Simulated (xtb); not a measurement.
# SiH (SMILES [SiH]) at GFN2-xTB

Aim: a geometry optimisation of SiH. 

Program for the calculation: xtb 6.7.1 later snapshot.

### 1 The molecule

SiH has 2 atoms, charge 0, and is taken as a doublet. As SMILES, `[SiH]`. All atoms were displaced at random from a relaxed shape. The run starts from this shape.

Bond lengths: Si1–H2 1.491 Å.

### 2 A geometry optimisation at GFN2-xTB

xcontrol

```
$opt
   hessian=swart
$end
```

struc.xyz

```xyz
2
HSi
Si     0.05777000     0.06258000     0.01460000
H     -0.03447000     0.06203000     1.50237000
```

Command:

```bash
xtb --input xcontrol -o normal -u 1 -- struc.xyz > run.log
```

The program printed:

```text
* xtb version 6.7.1
[...]
          :  # basis functions                  11          :
[...]
          :  # electrons                         5          :
[...]
          :  Hamiltonian                  GFN2-xTB          :
[...]
          :  net charge                          0          :
          :  unpaired electrons                  1          :
[...]
   *** convergence criteria satisfied after 11 iterations ***
[...]
   *** GEOMETRY OPTIMIZATION CONVERGED AFTER 4 ITERATIONS ***
[...]
   *** convergence criteria satisfied after 3 iterations ***
[...]
         ::                     SUMMARY                     ::
         :::::::::::::::::::::::::::::::::::::::::::::::::::::
         :: total energy              -2.113681061301 Eh    ::
         :: gradient norm              0.000191458859 Eh/a0 ::
         :: HOMO-LUMO gap              0.000000010313 eV    ::
         ::.................................................::
         :: SCC energy                -2.119611886345 Eh    ::
         :: -> isotropic ES           -0.002459844655 Eh    ::
         :: -> anisotropic ES         -0.001089107594 Eh    ::
         :: -> anisotropic XC         -0.001269682283 Eh    ::
         :: -> dispersion             -0.000431067579 Eh    ::
         :: repulsion energy           0.005930825044 Eh    ::
         :: add. restraining           0.000000000000 Eh    ::
         :: total charge              -0.000000000000 e     ::
         :::::::::::::::::::::::::::::::::::::::::::::::::::::
[...]
         3        0.5000           -0.2158862              -5.8746 (HOMO)
         4        0.5000           -0.2158862              -5.8746 (LUMO)
[...]
     #   Z          covCN         q      C6AA      α(0)
     1  14          0.899     0.165   236.697    33.432
     2   1          0.899    -0.165     8.539     4.572
[...]
     #   Z sym  total        # sym  WBO       # sym  WBO       # sym  WBO
 ---------------------------------------------------------------------------
     1  14      0.973 --     2      0.973
     2   1      0.973 --     1      0.973
 ---------------------------------------------------------------------------
[...]
molecular dipole:
                 x           y           z       tot (Debye)
 q only:        0.029       0.000      -0.473
   full:       -0.007      -0.000       0.114       0.291
molecular quadrupole (traceless):
[...]
          | TOTAL ENERGY               -2.113681061301 Eh   |
          | GRADIENT NORM               0.000191458859 Eh/α |
          | HOMO-LUMO GAP               0.000000010313 eV   |
           -------------------------------------------------
[...]
```

Standard error:

```text
normal termination of xtb
```

It also wrote xtbopt.xyz:

```text
2
 energy: -2.113681061301 gnorm: 0.000191458859 xtb: 6.7.1
Si           0.05856575717744        0.06258474486608        0.00176496470212
H           -0.03526575717744        0.06202525513392        1.51520503529788
```

Run time: 0.022 s. Hardware: 1 thread of Arm Neoverse V1, shared host.

Steps, from the record of the run:

| step | energy from the first frame kept (eV) |
| --- | --- |
| 0 | 0.0000 |
| 1 | -0.0021 |
| 2 | -0.0036 |
| 3 | -0.0037 |

After the run. Bond lengths: Si1–H2 1.516 Å.

### 3 Outcome

At GFN2-xTB:

```
                      quantity         value
       total energy at the end   -2.11368 Eh
                 dipole moment        0.29 D
   HOMO energy (partly filled)      -5.87 eV
                   LUMO energy      -5.87 eV
                   bond length       1.516 Å
             dispersion energy  -1.13 kJ/mol
mean polarisability (D4 model)    38.0 bohr³
```

What this shows: At the final geometry: Bond lengths: Si1–H2 1.516 Å. The optimisation took 4 steps and changed the energy by -0.004 eV.
